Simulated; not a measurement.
## Loss of SiH4: SiH3(SiH2) → SiH + SiH4

Gas-phase species: SiH3(SiH2), doublet; SiH, doublet; SiH4 (silane) `[SiH4]`, singlet. This is a balance of energies; it says nothing on the path, which may need atoms to shift.

Shapes, held fixed at every level: PBE0-D4/def2-TZVP. Programs: an electronic-structure code. The zero-point and thermal change to 298 K, harmonic and unscaled (PBE0-D4/def2-TZVP), is -6.0 kJ/mol.

Q: Estimate ΔH(298 K) of this reaction.

A: The highest level, CCSD(T)/CBS estimate, gives ΔH(298 K) = +175.2 kJ/mol; the levels span +138.5 to +222.9. The column of differences is taken from that level and isn't an error. No measured value is set beside it here. Spin contamination: SiH (⟨S²⟩ up to 0.79). Open shells run unrestricted. The CBS estimate extrapolates MP2 from def2-TZVPP and def2-QZVPP and adds CCSD(T) − MP2 in the triple-zeta set, cores frozen. Core time is wall time times threads, on shared x86 and Arm servers, and rough.

| level | kind | ΔH(298 K) (kJ/mol) | less CCSD(T)/CBS estimate | core time (sum over the molecules) |
| --- | --- | --- | --- | --- |
| HF/def2-SVP | Hartree–Fock | +138.5 | -36.7 | – |
| SPW92/def2-TZVPP | LDA | +222.9 | +47.7 | 5.2 s |
| PBE-D4/def2-TZVPP | GGA | +197.6 | +22.4 | 10 s |
| BHLYP-D4/def2-TZVPP | global hybrid | +174.5 | -0.7 | 12 s |
| wB97X-V/def2-TZVPP | range-separated hybrid | +183.8 | +8.6 | 36 s |
| B2PLYP/def2-TZVPP | double hybrid | +167.7 | -7.5 | 17 s |
| CCSD(T)/CBS estimate | coupled cluster or CI | +175.2 | 0.0 | – |

Timing: 27 timed runs behind this (inputs of 2 to 7 atoms) took 0.15 to 85 s of wall time each (median 1.9 s), on 2 threads of AMD EPYC 7R13 (where recorded). Of these: CCSD(T)/def2-SVP single point (3 runs, 2 to 7 atoms), 0.15 to 1.9 s each; MP2/def2-QZVPP single point (7 atoms), 17 s. The times give a sense of scale, and aren't a controlled comparison. Some hosts were shared, and the program was a development build.
